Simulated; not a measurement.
We consider zinc-blende AlP, described by r²SCAN (PAW).

Numerical settings: plane-wave cutoff 500 eV, 6×8×1 k mesh (along the axes of the cell as run), gaussian smearing 0.02 eV, scalar-relativistic PAW data made under PBE.

Task: What does this level give for the surface energy of the (110) face and ionisation potential of the slab?

Result: 
surface energy of the (110) face: 1.04 J/m²
ionisation potential of the slab: 5.96 eV

The slab of 16 atoms is relaxed and unreconstructed.

The computed numbers hold no vibrational or temperature effects.

The program is an electronic-structure code.
